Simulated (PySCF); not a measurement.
The aim was a calculation of CH₅Si, charge -1, singlet, at the geometry of the source list (in this run its highest filled SCF level lies above zero, so its values depend strongly on the basis, on diffuse functions most of all) with CASSCF(6,8)/cc-pVDZ run with PySCF.

The PySCF input:
```python
from pyscf import gto, scf, mcscf
import numpy

mol = gto.M(
    atom='''
C     0.00000000    0.19874800   -0.78725300
Si    0.00000000    0.19874800    1.09291600
H     0.00000000   -0.82101400   -1.17915000
H    -0.88314000    0.70862900   -1.17915000
H     0.88314000    0.70862900   -1.17915000
H    -1.20484400   -0.49686900    1.61589500
H     1.20484400   -0.49686900    1.61589500
''',
    basis='cc-pvdz',
    charge=-1,
    verbose=3,
)

mf = scf.RHF(mol)
mf.kernel()
mc = mcscf.CASSCF(mf, 8, 6)
mc.fix_spin_(ss=0.0)
mc.max_cycle_macro = 1
mc.kernel()
occ = numpy.linalg.eigvalsh(mc.fcisolver.make_rdm1(mc.ci, mc.ncas, mc.nelecas))[::-1]
ss = mc.fcisolver.spin_square(mc.ci, mc.ncas, mc.nelecas)[0]
print('natural occupations', occ.round(4), ' <S^2>', round(ss, 4))
```

It wrote (shortened):

```
converged SCF energy = -329.638410724852
CASSCF energy = -329.662630820647
CASCI E = -329.662630820647  E(CI) = -5.39209027366962  S^2 = 0.0000000
natural occupations [1.9928e+00 1.9866e+00 1.9569e+00 2.8800e-02 2.3400e-02 7.5000e-03
 2.9000e-03 1.1000e-03]  <S^2> 0.0
```

Problem. Why isn't this the intended calculation, and what should change?

Solution. max_cycle_macro is too small. The orbital optimisation stops unconverged after one macro iteration, at -329.66263 Eh; the lines shown give no warning of this, so check `mc.converged`. Mend: leave the default.
```diff
 mc.fix_spin_(ss=0.0)
-mc.max_cycle_macro = 1
 mc.kernel()
```
The mended run converges to -329.69136 Eh.
